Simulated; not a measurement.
# A small benchmark: atomisation enthalpy at 298 K

8 molecules with nitrogen; the atomisation enthalpy at 298 K in kJ/mol, computed less measured. Shapes, held fixed at every level: PBE0-D4/def2-TZVP. Flexible molecules stand in one conformer, not always the lowest. Thermal terms are harmonic and unscaled (PBE0-D4/def2-TZVP); the spin-orbit lowering of the free atoms is taken from their spectra. Programs: an electronic-structure code. Measured values: Active Thermochemical Tables, CRC Handbook of Chemistry and Physics.

Levels: A = HF/def2-TZVPP; B = PBE0-D4/def2-TZVPP; C = MP2/def2-SVP.

```json
{"molecule": "HNC (SMILES [C-]#[NH+])", "from tabulated heats": "1215", "A": "-456", "B": "-3", "C": "-51"}
{"molecule": "N2H4 (hydrazine)", "from tabulated heats": "1721", "A": "-720", "B": "-4", "C": "-175"}
{"molecule": "C2H7N (ethanamine)", "from tabulated heats": "3480", "A": "-991", "B": "+11", "C": "-179"}
{"molecule": "C3H9N (trimethylamine)", "from tabulated heats": "4609", "A": "-1290", "B": "+20", "C": "-211"}
{"molecule": "C5H7N (1-methylpyrrole)", "from tabulated heats": "5480", "A": "-1585", "B": "+84", "C": "-139"}
{"molecule": "C4H9N (cyclobutylamine)", "from tabulated heats": "5261", "A": "-1498", "B": "+43", "C": "-211"}
{"molecule": "C4H9NO (SMILES CCCC(N)=O)", "from tabulated heats": "5833", "A": "-1696", "B": "+38", "C": "-214"}
{"molecule": "C4H11N (isobutylamine)", "from tabulated heats": "5837", "A": "-1596", "B": "+27", "C": "-251"}
```

**Question.** Sum up the errors.

**Answer.** 
| level | kind | mean error | mean absolute error | worst case |
| --- | --- | --- | --- | --- |
| HF/def2-TZVPP | Hartree–Fock | -1229.0 | 1229.0 | C4H9NO |
| PBE0-D4/def2-TZVPP | global hybrid | +27.0 | 28.8 | C5H7N |
| MP2/def2-SVP | perturbation theory | -178.9 | 178.9 | C4H11N |

On this set PBE0-D4/def2-TZVPP has the smallest mean absolute error and HF/def2-TZVPP the largest. HF/def2-TZVPP is too low in 8 of 8; PBE0-D4/def2-TZVPP is too high in 6 of 8; MP2/def2-SVP is too low in 8 of 8. Heats of the atoms come from ATcT where it has them. The levels differ in basis as well as in method. For HF/def2-TZVPP the error tends to grow with the atomisation enthalpy. Hartree–Fock lacks correlation and underbinds. Correlated wave functions converge slowly with the basis. The set is small.

Timing: 32 timed runs behind this (inputs of 3 to 16 atoms) took 0.2 s to 16 min of wall time each (median 4.3 s), on 2 to 4 threads of various AMD EPYC, Arm Neoverse and Intel Xeon processors (where recorded), plus one NVIDIA H100 GPU for 4 of the runs. Of these: PBE0-D4/def2-TZVPP single point (8 runs), 0.3 to 3.5 s each on 2 to 4 threads, plus one NVIDIA H100 GPU for one of the runs; PBE0-D4/def2-TZVP vibrational analysis (8 runs), 2.4 s to 4.1 min each on 2 to 4 threads, plus one NVIDIA H100 GPU for one of the runs. Each time covers all that its run computed. Some hosts and some GPUs were shared, so the times are rough. The program was a development build.
